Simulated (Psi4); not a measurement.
**UHSE06/cc-pVTZ run of [NH3]+ (SMILES [NH3+])**

Aim: the vertical ionisation energy of [NH3]+ at UHSE06/cc-pVTZ, from 2 runs. 

Program for the calculation: Psi4 1.11.

1 further run of the same task is left out (set aside as unsound or not needed).

### Step 1. The system as given

The species is [NH3]+ (4 atoms), meant as a doublet with charge +1. As SMILES, `[NH3+]`. Geometry: relaxed at GFN2-xTB.

Bond lengths: N1–H2 1.028 Å, N1–H3 1.028 Å, N1–H4 1.028 Å. Angles: H2–N1–H3 120.0°, H2–N1–H4 120.0°, H3–N1–H4 120.0°.

### Step 2. A single-point energy at UHSE06/cc-pVTZ

The input, calc.inp:

```
memory 1.6 GB

molecule mol {
  1 2
  N      0.000140    -0.000820    -0.000330
  H      0.510700    -0.238750     0.859300
  H     -0.995460    -0.239520    -0.089810
  H      0.484620     0.479080    -0.769160
  symmetry c1
  no_reorient
  no_com
}

set globals {
  basis cc-pVTZ
  reference uks
  puream true
  e_convergence 1e-09
  d_convergence 1e-08
  scf_type pk
  dft_radial_points 99
  dft_spherical_points 590
  maxiter 200
}

energy("hse06")
print_variables()
```

Launch:

```sh
psi4 -n 1 calc.inp calc.out
```

calc.out:

```text
Psi4 1.11 release

   => Loading Basis Set <=

    Name: CC-PVTZ
    Role: ORBITAL
    Keyword: BASIS

         ---------------------------------------------------------
                                   SCF
                              UKS Reference
                        1 Threads,   1525 MiB Core
         ---------------------------------------------------------

  ==> Geometry <==

    Molecular point group: c1
    Full point group: C1

    Geometry (in Angstrom), charge = 1, multiplicity = 2:

       Center              X                  Y                   Z               Mass
    ------------   -----------------  -----------------  -----------------  -----------------
         N            0.000140000000    -0.000820000000    -0.000330000000    14.003074004430
         H            0.510700000000    -0.238750000000     0.859300000000     1.007825032230
         H           -0.995460000000    -0.239520000000    -0.089810000000     1.007825032230
         H            0.484620000000     0.479080000000    -0.769160000000     1.007825032230

  Running in c1 symmetry.

  Rotational constants: A =     10.56070  B =     10.55498  C =      5.27896 [cm^-1]
  Rotational constants: A = 316601.79386  B = 316430.24196  C = 158259.12356 [MHz]
  Nuclear repulsion =   11.704920460444230

  Charge       = 1
  Multiplicity = 2
  Electrons    = 9
  Nalpha       = 5
  Nbeta        = 4

  ==> Algorithm <==

  SCF Algorithm Type is PK.
  DIIS enabled.
  MOM disabled.
  Fractional occupation disabled.
  Guess Type is SAD.
  Energy threshold   = 1.00e-09
  Density threshold  = 1.00e-08
  Integral threshold = 1.00e-12

  ==> Primary Basis <==

  Basis Set: CC-PVTZ
    Blend: CC-PVTZ
    Number of shells: 28
    Number of basis functions: 72
    Number of Cartesian functions: 80
    Spherical Harmonics?: true
    Max angular momentum: 3

  ==> DFT Potential <==

   => LibXC <=

    Version 7.1.2

   => Composite Functional: HSE06 <=

    HSE06 Hyb-GGA Exchange-Correlation Functional

    Deriv               =              1
    GGA                 =           TRUE
    Meta                =          FALSE

    Exchange Hybrid     =           TRUE
    MP2 Hybrid          =          FALSE

   => Exchange Functionals <=

    1.0000   short-range part of the PBE (default w=0 gives PBEh) [omega = 0.1100]
    -0.2500   short-range part of the PBE (default w=0 gives PBEh) [omega = 0.1100]

   => Exact (HF) Exchange <=

    -0.2500            HF,LR [omega = 0.1100]
    0.2500               HF

   => Correlation Functionals <=

    1.0000   Perdew, Burke & Ernzerhof

   => LibXC Density Thresholds  <==

    XC_HYB_GGA_XC_HSE06:  1.00E-15

   => Molecular Quadrature <=

    Radial Scheme          =       TREUTLER
    Pruning Scheme         =           NONE
    Nuclear Scheme         =       TREUTLER

    Blocking Scheme        =         OCTREE
    BS radius alpha        =              1
    Pruning alpha          =              1
    Radial Points          =             99
    Spherical Points       =            590
    Total Points           =         225841
    Total Blocks           =           1680
    Max Points             =            256
    Max Functions          =             72
    Weights Tolerance      =       1.00E-15

  ==> Integral Setup <==

  Using in-core PK algorithm.
   Calculation information:
      Number of atoms:                   4
      Number of AO shells:              28
      Number of primitives:             50
      Number of atomic orbitals:        80
      Number of basis functions:        72

      Integral cutoff                 1.00e-12
      Number of threads:                 1

  Performing in-core PK
  Using 10363518 doubles for integral storage.
  We computed 82621 shell quartets total.
  Whereas there are 82621 unique shell quartets.

  Computing range-separated integrals for PK
  We computed 82621 wK shell quartets total.
  Whereas there are 82621 wK unique shell quartets.

  ==> DiskJK: Disk-Based J/K Matrices <==

    J tasked:                  Yes
    K tasked:                  Yes
    wK tasked:                 Yes
    Omega:               1.100E-01
    Memory [MiB]:              680
    Schwarz Cutoff:          1E-12

  Cached 100.0% of DFT collocation blocks in 0.453 [GiB].

  Minimum eigenvalue in the overlap matrix is 2.2921548845E-03.
  Reciprocal condition number of the overlap matrix is 3.9785317949E-04.
    Using symmetric orthogonalization.

  ==> Pre-Iterations <==

  SCF Guess: Superposition of Atomic Densities via on-the-fly atomic UHF (no occupation information).

   -------------------------
    Irrep   Nso     Nmo
   -------------------------
     A         72      72
   -------------------------
    Total      72      72
   -------------------------

  ==> Iterations <==

                        Total Energy        Delta E     RMS |[F,P]|

   @UKS iter SAD:   -56.08508521786553   -5.60851e+01   0.00000e+00
   @UKS iter   1:   -56.11614636794327   -3.10612e-02   4.26965e-03 DIIS/ADIIS
   @UKS iter   2:   -56.11839992005002   -2.25355e-03   3.93545e-03 DIIS/ADIIS
   @UKS iter   3:   -56.15040363573272   -3.20037e-02   2.90635e-04 DIIS/ADIIS
   @UKS iter   4:   -56.15062238523026   -2.18749e-04   3.56740e-05 DIIS
   @UKS iter   5:   -56.15062921771569   -6.83249e-06   7.98811e-06 DIIS
   @UKS iter   6:   -56.15062956102976   -3.43314e-07   7.64424e-07 DIIS
   @UKS iter   7:   -56.15062956359209   -2.56233e-09   8.56225e-08 DIIS
   @UKS iter   8:   -56.15062956361021   -1.81188e-11   2.59263e-08 DIIS
   @UKS iter   9:   -56.15062956361195   -1.74083e-12   1.14612e-09 DIIS
  Energy and wave function converged.

  ==> Post-Iterations <==

   Electrons on quadrature grid:
      Nalpha   =    5.0000000048 ; deviation = 4.847e-09
      Nbeta    =    4.0000000034 ; deviation = 3.388e-09
      Ntotal   =    9.0000000082 ; deviation = 8.234e-09

   @Spin Contamination Metric:   4.362661804E-03
   @S^2 Expected:                7.500000000E-01
   @S^2 Observed:                7.543626618E-01
   @S   Expected:                5.000000000E-01
   @S   Observed:                5.000000000E-01

    Orbital Energies [Eh]
    ---------------------

    Alpha Occupied:

       1A    -14.811252     2A     -1.272694     3A     -0.870703
       4A     -0.870635     5A     -0.715684

    Alpha Virtual:

       6A     -0.242850     7A     -0.154527     8A     -0.154509
       9A      0.014945    10A      0.015007    11A      0.055129
      12A      0.113001    13A      0.238574    14A      0.238593
      15A      0.270230    16A      0.293802    17A      0.293883
      18A      0.570389    19A      0.708507    20A      0.712478
      21A      0.712642    22A      0.833597    23A      1.016809
      24A      1.016943    25A      1.022837    26A      1.022914
      27A      1.147229    28A      1.147275    29A      1.394133
      30A      1.862684    31A      2.232132    32A      2.232218
      33A      2.410418    34A      2.603195    35A      2.603349
      36A      2.777450    37A      2.777735    38A      2.829132
      39A      2.878463    40A      2.967779    41A      3.136521
      42A      3.146081    43A      3.146162    44A      3.272133
      45A      3.272144    46A      3.441317    47A      3.441448
      48A      3.478082    49A      3.629061    50A      3.655604
      51A      3.695747    52A      3.695815    53A      3.737277
      54A      3.737527    55A      3.765662    56A      3.883021
      57A      3.883216    58A      4.235450    59A      4.235529
      60A      4.799115    61A      4.799599    62A      5.086983
      63A      5.111227    64A      5.165917    65A      5.165978
      66A      5.235443    67A      5.235886    68A      5.615364
      69A      6.221261    70A      6.272500    71A      6.272836
      72A     12.839844

    Beta Occupied:

       1A    -14.787251     2A     -1.207358     3A     -0.854132
       4A     -0.854062

    Beta Virtual:

       5A     -0.481134     6A     -0.227934     7A     -0.149142
       8A     -0.149125     9A      0.017327    10A      0.017388
      11A      0.080151    12A      0.190994    13A      0.246172
      14A      0.246191    15A      0.297312    16A      0.316036
      17A      0.316119    18A      0.567673    19A      0.718844
      20A      0.719001    21A      0.725407    22A      0.881935
      23A      1.026287    24A      1.026365    25A      1.061780
      26A      1.061918    27A      1.155651    28A      1.155697
      29A      1.425803    30A      1.871901    31A      2.240510
      32A      2.240589    33A      2.518149    34A      2.620832
      35A      2.620987    36A      2.784144    37A      2.784421
      38A      2.825276    39A      2.878748    40A      2.983248
      41A      3.156954    42A      3.157022    43A      3.188626
      44A      3.272535    45A      3.272548    46A      3.447269
      47A      3.447414    48A      3.527354    49A      3.642963
      50A      3.649777    51A      3.708360    52A      3.708406
      53A      3.755172    54A      3.755440    55A      3.801701
      56A      3.912345    57A      3.912515    58A      4.314435
      59A      4.314501    60A      4.800465    61A      4.800956
      62A      5.135809    63A      5.160980    64A      5.186317
      65A      5.186378    66A      5.282509    67A      5.282952
      68A      5.632348    69A      6.226463    70A      6.279915
      71A      6.280253    72A     12.876163

    Final Occupation by Irrep:
              A
    DOCC [     4 ]
    SOCC [     1 ]
    NA   [     5 ]
    NB   [     4 ]

  @UKS Final Energy:   -56.15062956361195

   => Energetics <=

    Nuclear Repulsion Energy =             11.7049204604442298
    One-Electron Energy =                 -95.1860422696256308
    Two-Electron Energy =                  33.2641144008001106
    DFT Exchange-Correlation Energy =      -5.9336221552306565
    Empirical Dispersion Energy =           0.0000000000000000
    VV10 Nonlocal Energy =                  0.0000000000000000
    Total Energy =                        -56.1506295636119503

  UHF NO Occupations:
  HONO-2 :    3  A 1.9996497
  HONO-1 :    4  A 1.9985189
  HONO-0 :    5  A 1.0000000
  LUNO+0 :    6  A 0.0014811
  LUNO+1 :    7  A 0.0003503
  LUNO+2 :    8  A 0.0003502
  LUNO+3 :    9  A 0.0000009

Computation Completed

Properties will be evaluated at   0.000000,   0.000000,   0.000000 [a0]

Properties computed using the SCF density matrix

 Multipole Moments:

 ------------------------------------------------------------------------------------
     Multipole            Electronic (a.u.)      Nuclear  (a.u.)        Total (a.u.)
 ------------------------------------------------------------------------------------

 L = 1.  Multiply by 2.5417464519 to convert [e a0] to [Debye]
 Dipole X            :         -0.0016879            0.0015874           -0.0001006
 Dipole Y            :          0.0096996           -0.0093163            0.0003832
 Dipole Z            :          0.0039292           -0.0037417            0.0001875
 Magnitude           :                                                    0.0004383

 ------------------------------------------------------------------------------------

	total time  =         11 seconds =       0.18 minutes

  Variable Map:
  ----------------------------------------------------------------------------
  "CURRENT ENERGY"              =>     -56.150629563612
  "CURRENT REFERENCE ENERGY"    =>     -56.150629563612
  "DD SOLVATION ENERGY"         =>       0.000000000000
  "DFT FUNCTIONAL TOTAL ENERGY" =>     -56.150629563612
  "DFT TOTAL ENERGY"            =>     -56.150629563612
  "DFT VV10 ENERGY"             =>       0.000000000000
  "DFT XC ENERGY"               =>      -5.933622155231
  "GRID ELECTRONS ALPHA"        =>       5.000000004847
  "GRID ELECTRONS BETA"         =>       4.000000003388
  "GRID ELECTRONS TOTAL"        =>       9.000000008234
  "NUCLEAR REPULSION ENERGY"    =>      11.704920460444
  "ONE-ELECTRON ENERGY"         =>     -95.186042269626
  "PCM POLARIZATION ENERGY"     =>       0.000000000000
  "PE ENERGY"                   =>       0.000000000000
  "SCF ITERATION ENERGY"        =>     -56.150629563612
  "SCF ITERATIONS"              =>       9.000000000000
  "SCF TOTAL ENERGY"            =>     -56.150629563612
  "TWO-ELECTRON ENERGY"         =>      33.264114400800
  "XC GRID RADIAL POINTS"       =>      99.000000000000
  "XC GRID SPHERICAL POINTS"    =>     590.000000000000
  "XC GRID TOTAL POINTS"        =>  225841.000000000000

  Array Variable Map:
  ----------------------------------------------------------------------------
  "CURRENT DIPOLE"              =>      -0.000100567422 ... 0.000187492331 1 by 3
  "SCF DIPOLE"                  =>      -0.000100567422 ... 0.000187492331 1 by 3
  "SCF TOTAL ENERGIES"          =>     -56.085085217866 ... -56.150629563612 1 by 10

    Psi4 run time: 0:00:10.49
```

Wall time 11 s (1 thread of Intel Xeon 6975P-C (Granite Rapids), shared host); peak memory 0.78 GiB.

(Continued in part 2 of 2.)
